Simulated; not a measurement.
# C3H3F3: harmonic frequencies at the relaxed geometry

Wanted for C3H3F3: harmonic frequencies at the relaxed geometry.

Program: an electronic-structure code, driven from Python. Level of theory: PBE0/def2-SVP. These are calculated values, not measurements.

### 1 The system

Bond lengths: F1–C2 1.336 Å, C2–C3 1.358 Å, C3–F4 1.318 Å, C3–C5 1.498 Å, C5–F6 1.345 Å, C2–H7 1.058 Å, C5–H8 1.111 Å, C5–H9 1.080 Å. Angles: F1–C2–C3 122.9°, F1–C2–H7 113.4°, C3–C2–H7 123.8°, C2–C3–F4 117.2°, C2–C3–C5 121.8°, F4–C3–C5 120.9°, C3–C5–F6 109.4°, C3–C5–H8 108.0°, C3–C5–H9 114.5°, F6–C5–H8 105.7°, F6–C5–H9 108.8°, H8–C5–H9 110.0°.

No structure file is read: the coordinates are typed or built in the script.

### 2 Script

freq.py reads:

```python
"""Harmonic frequencies of C3H3F3 at its relaxed geometry."""

import logging
import sys
import warnings

import dft as az
import numpy as np

logging.basicConfig(stream=sys.stdout, format="[%(levelname)s] %(message)s")
log = logging.getLogger("run")
log.setLevel(logging.INFO)

BASIS = "def2-SVP"
XC = "pbe0"

warnings.simplefilter("ignore", az.DeckWarning)

mol = (
    az.Crystal.molecule()
    .atom("F", (-1.7161, -1.1748, 0.1641))
    .atom("C", (-0.5991, -1.1213, -0.5673))
    .atom("C", (0.3674, -0.1878, -0.3696))
    .atom("F", (1.4042, -0.2142, -1.1825))
    .atom("C", (0.2307, 0.8832, 0.6684))
    .atom("F", (0.2967, 2.0891, 0.0775))
    .atom("H", (-0.5475, -1.8731, -1.3098))
    .atom("H", (1.1154, 0.827, 1.3381))
    .atom("H", (-0.6776, 0.8294, 1.25))
)

calc = mol.calculation().basis(gaussian=BASIS).functional(XC)
symbols = [site.symbol for site in mol.cartesian_sites]
start = np.array([site.position_ang for site in mol.cartesian_sites], dtype=float)
def progress(event):
    if event["event"] == "relax_step":
        row = event["data"]
        log.info(f"step {row['step']:3d}  E = {row['lagrangian_ev']:.6f} eV  max force {row['allowed_force_max_ev_ang']:.4f} eV/A")


data = calc.relax(force_tolerance=0.003).session().plan().execute(on_event=progress).report
end = np.array(data["positions_ang"])

log.info("bond        before    after (A)")
for i, j in [(0, 1), (1, 2), (1, 6), (2, 3), (2, 4), (4, 5), (4, 7), (4, 8)]:
    d0, d1 = (np.linalg.norm(xyz[i] - xyz[j]) for xyz in (start, end))
    print(f"{symbols[i]}{i}-{symbols[j]}{j}".ljust(10), f"{d0:8.4f} {d1:8.4f}")
for i, j, k in [(0, 1, 2), (0, 1, 6), (2, 1, 6), (1, 2, 3), (1, 2, 4), (3, 2, 4), (2, 4, 5), (2, 4, 7)]:
    u, v = end[i] - end[j], end[k] - end[j]
    log.info(f"angle {symbols[i]}{i}-{symbols[j]}{j}-{symbols[k]}{k}: {np.degrees(np.arccos(np.clip(u @ v / np.linalg.norm(u) / np.linalg.norm(v), -1, 1))):.2f} deg")

# frequencies need a stationary point, so they are taken at the relaxed geometry
minimum = az.Crystal.molecule()
for symbol, xyz in zip(symbols, end):
    minimum = minimum.atom(symbol, xyz.tolist())
vibrating = (
    minimum.calculation()
    .basis(gaussian=BASIS)
    .functional(XC)
    .phonons(temperatures=(200, 600, 100))
)
vib = vibrating.run().report["vibrations"]
sums = vib["harmonic_sums"]
modes = [m["omega_inv_cm"] for m in sums["modes_at_gamma"] if m["rigid_motion"] == "no"]
for number, w in enumerate(modes, start=1):
    log.info(f"mode {number:2d} {w:9.1f} 1/cm {w / 8065.544 * 1000:8.2f} meV")
print("imaginary modes:", sum(w < 0 for w in modes), " zero-point energy:", round(sums["zero_point_energy_ev"], 4), "eV")
log.info("T (K)   F_vib (eV)   S_vib (meV/K)   C_vib (meV/K)")
for row in zip(sums["temperatures_k"], sums["vibrational_free_energy_ev"], vib["entropy_ev_per_k"], vib["heat_capacity_ev_per_k"]):
    log.info(f"{row[0]:6.1f} {row[1]:11.4f} {1000 * row[2]:13.4f} {1000 * row[3]:15.4f}")
```

### 3 The input behind the calls

The engine receives this input (first run):

```yaml
crystal:
  periodic: [false, false, false]
  atoms:
    - { symbol: F, position_ang: [-1.7161, -1.1748, 0.1641] }
    - { symbol: C, position_ang: [-0.5991, -1.1213, -0.5673] }
    - { symbol: C, position_ang: [0.3674, -0.1878, -0.3696] }
    - { symbol: F, position_ang: [1.4042, -0.2142, -1.1825] }
    - { symbol: C, position_ang: [0.2307, 0.8832, 0.6684] }
    - { symbol: F, position_ang: [0.2967, 2.0891, 0.0775] }
    - { symbol: H, position_ang: [-0.5475, -1.8731, -1.3098] }
    - { symbol: H, position_ang: [1.1154, 0.827, 1.3381] }
    - { symbol: H, position_ang: [-0.6776, 0.8294, 1.25] }
basis:
  gaussian:
    orbitals: def2-SVP
hamiltonian:
  xc: pbe0
relax:
  f_tol: 0.003
```

### 4 The run

Run with:

```
> python freq.py
```

The program printed:

```text
[INFO] step   1  E = -11288.792158 eV  max force 2.7313 eV/A
[INFO] step   2  E = -11288.946263 eV  max force 0.6786 eV/A
[INFO] step   3  E = -11288.957228 eV  max force 0.1849 eV/A
[INFO] step   4  E = -11288.959042 eV  max force 0.1547 eV/A
[INFO] step   5  E = -11288.960994 eV  max force 0.0788 eV/A
[INFO] step   6  E = -11288.961395 eV  max force 0.0380 eV/A
[INFO] step   7  E = -11288.961457 eV  max force 0.0206 eV/A
[INFO] step   8  E = -11288.961467 eV  max force 0.0080 eV/A
[INFO] step   9  E = -11288.961453 eV  max force 0.0266 eV/A
[INFO] step  10  E = -11288.961479 eV  max force 0.0024 eV/A
[INFO] bond        before    after (A)
F0-C1        1.3362   1.3280
C1-C2        1.3582   1.3335
C1-H6        1.0579   1.0928
C2-F3        1.3177   1.3346
C2-C4        1.4977   1.4838
C4-F5        1.3445   1.3716
C4-H7        1.1110   1.1042
C4-H8        1.0799   1.1007
[INFO] angle F0-C1-C2: 121.50 deg
[INFO] angle F0-C1-H6: 114.97 deg
[INFO] angle C2-C1-H6: 123.53 deg
[INFO] angle C1-C2-F3: 118.50 deg
[INFO] angle C1-C2-C4: 126.23 deg
[INFO] angle F3-C2-C4: 115.27 deg
[INFO] angle C2-C4-F5: 111.19 deg
[INFO] angle C2-C4-H7: 109.23 deg
[INFO] mode  1      76.0 1/cm     9.42 meV
[INFO] mode  2     231.4 1/cm    28.69 meV
[INFO] mode  3     234.9 1/cm    29.12 meV
[INFO] mode  4     324.6 1/cm    40.25 meV
[INFO] mode  5     422.8 1/cm    52.42 meV
[INFO] mode  6     578.5 1/cm    71.72 meV
[INFO] mode  7     638.1 1/cm    79.11 meV
[INFO] mode  8     869.3 1/cm   107.78 meV
[INFO] mode  9     883.8 1/cm   109.58 meV
[INFO] mode 10    1010.2 1/cm   125.25 meV
[INFO] mode 11    1116.1 1/cm   138.38 meV
[INFO] mode 12    1221.4 1/cm   151.43 meV
[INFO] mode 13    1257.3 1/cm   155.88 meV
[INFO] mode 14    1312.2 1/cm   162.70 meV
[INFO] mode 15    1351.9 1/cm   167.62 meV
[INFO] mode 16    1452.9 1/cm   180.14 meV
[INFO] mode 17    1471.1 1/cm   182.39 meV
[INFO] mode 18    1817.7 1/cm   225.37 meV
[INFO] mode 19    3068.6 1/cm   380.46 meV
[INFO] mode 20    3147.9 1/cm   390.29 meV
[INFO] mode 21    3245.2 1/cm   402.35 meV
imaginary modes: 0  zero-point energy: 1.5952 eV
[INFO] T (K)   F_vib (eV)   S_vib (meV/K)   C_vib (meV/K)
[INFO]  200.0      1.5700        0.3045          0.3827
[INFO]  300.0      1.5300        0.4958          0.5735
[INFO]  400.0      1.4709        0.6862          0.7564
[INFO]  500.0      1.3929        0.8726          0.9150
[INFO]  600.0      1.2966        1.0513          1.0453
```

Wall time 4 min (1 thread of Intel Xeon Platinum 8488C (Sapphire Rapids), shared host); peak memory 0.29 GiB.

### 5 What changed from run to run

The engine's inputs for the other runs:

Run 2, against run 1:

```diff
@@ -4,9 +4,9 @@
-    - { symbol: F, position_ang: [-1.7161, -1.1748, 0.1641] }
-    - { symbol: C, position_ang: [-0.5991, -1.1213, -0.5673] }
-    - { symbol: C, position_ang: [0.3674, -0.1878, -0.3696] }
-    - { symbol: F, position_ang: [1.4042, -0.2142, -1.1825] }
-    - { symbol: C, position_ang: [0.2307, 0.8832, 0.6684] }
-    - { symbol: F, position_ang: [0.2967, 2.0891, 0.0775] }
-    - { symbol: H, position_ang: [-0.5475, -1.8731, -1.3098] }
-    - { symbol: H, position_ang: [1.1154, 0.827, 1.3381] }
-    - { symbol: H, position_ang: [-0.6776, 0.8294, 1.25] }
+    - { symbol: F, position_ang: [-1.7562834072031053, -1.1227851142998875, 0.11570394113959434] }
+    - { symbol: C, position_ang: [-0.6230882147795979, -1.109991814301332, -0.5765464522966647] }
+    - { symbol: C, position_ang: [0.3189936351497877, -0.1928182784806821, -0.3539872971264909] }
+    - { symbol: F, position_ang: [1.4326848268807864, -0.23267188070464065, -1.0883959627947597] }
+    - { symbol: C, position_ang: [0.2654937718990074, 0.8919949571361833, 0.6569631693057851] }
+    - { symbol: F, position_ang: [0.212103102643495, 2.1250900462985536, 0.05873131368875188] }
+    - { symbol: H, position_ang: [-0.5290802742357779, -1.9032752151515184, -1.3221997997326804] }
+    - { symbol: H, position_ang: [1.1736382378654195, 0.8501382593557524, 1.2836459293823472] }
+    - { symbol: H, position_ang: [-0.6203616782200151, 0.7518190401475721, 1.2949851584341174] }
@@ -18,2 +18,5 @@
-relax:
-  f_tol: 0.003
+phonons:
+  temperatures:
+    t_min: 200.0
+    t_max: 600.0
+    t_step: 100.0
```

Lines on the test bed's own set-up are left out of the output.

### 6 The engine's runs

From the records of these 2 runs:

```tsv
run	kind of run	energy from run 1 (eV)	SCF cycles in all	CPU time (s)
1	relaxation	0.0000	90	55
2	phonons	0.0000	340	180
```

### 7 The relaxation of run 1, step by step

Step by step:

| step | energy from step 1 (eV) | largest force component (eV/Å) |
| --- | --- | --- |
| 1 | 0.0000 | 2.7313 |
| 2 | -0.1541 | 0.6786 |
| 3 | -0.1651 | 0.1849 |
| 4 | -0.1669 | 0.1547 |
| 5 | -0.1688 | 0.0788 |
| 6 | -0.1692 | 0.0380 |
| 7 | -0.1693 | 0.0206 |
| 8 | -0.1693 | 0.0080 |
| 9 | -0.1693 | 0.0266 |
| 10 | -0.1693 | 0.0024 |

Step 1 is the start. Step 9 was tried and not accepted.

Before: Bond lengths: F1–C2 1.336 Å, C2–C3 1.358 Å, C3–F4 1.318 Å, C3–C5 1.498 Å, C5–F6 1.345 Å, C2–H7 1.058 Å, C5–H8 1.111 Å, C5–H9 1.080 Å. Angles: F1–C2–C3 122.9°, F1–C2–H7 113.4°, C3–C2–H7 123.8°, C2–C3–F4 117.2°, C2–C3–C5 121.8°, F4–C3–C5 120.9°, C3–C5–F6 109.4°, C3–C5–H8 108.0°, C3–C5–H9 114.5°, F6–C5–H8 105.7°, F6–C5–H9 108.8°, H8–C5–H9 110.0°.

After: Bond lengths: F1–C2 1.328 Å, C2–C3 1.334 Å, C3–F4 1.335 Å, C3–C5 1.484 Å, C5–F6 1.372 Å, C2–H7 1.093 Å, C5–H8 1.104 Å, C5–H9 1.101 Å. Angles: F1–C2–C3 121.5°, F1–C2–H7 115.0°, C3–C2–H7 123.5°, C2–C3–F4 118.5°, C2–C3–C5 126.2°, F4–C3–C5 115.3°, C3–C5–F6 111.2°, C3–C5–H8 109.2°, C3–C5–H9 109.3°, F6–C5–H8 108.3°, F6–C5–H9 109.6°, H8–C5–H9 109.2°.

### 8 Harmonic frequencies

Frequencies (cm⁻¹; negative: imaginary): 76, 231, 235, 325, 423, 578, 638, 869, 884, 1010, 1116, 1221, 1257, 1312, 1352, 1453, 1471, 1818, 3069, 3148, 3245.

### 9 Outcome

```
                             quantity        value
                        runs compared            2
     moves of the relaxation of run 1            8
               energy gained in run 1     0.169 eV
last largest force component of run 1  0.0024 eV/Å
                    highest frequency    3245 cm⁻¹
                      imaginary modes            0
                    zero-point energy     1.595 eV
```

In words: Run 1: The relaxation took 8 moves; the largest shift is 0.106 Å, of atom 9 (H). All frequencies are real, so the geometry is a minimum. The values are harmonic; measured fundamentals also hold anharmonic shifts, mostly downward for stretches. The frequencies are harmonic and unscaled, in a modest basis. The result belongs to the one conformer reached from this start, and soft torsions count as harmonic oscillators.
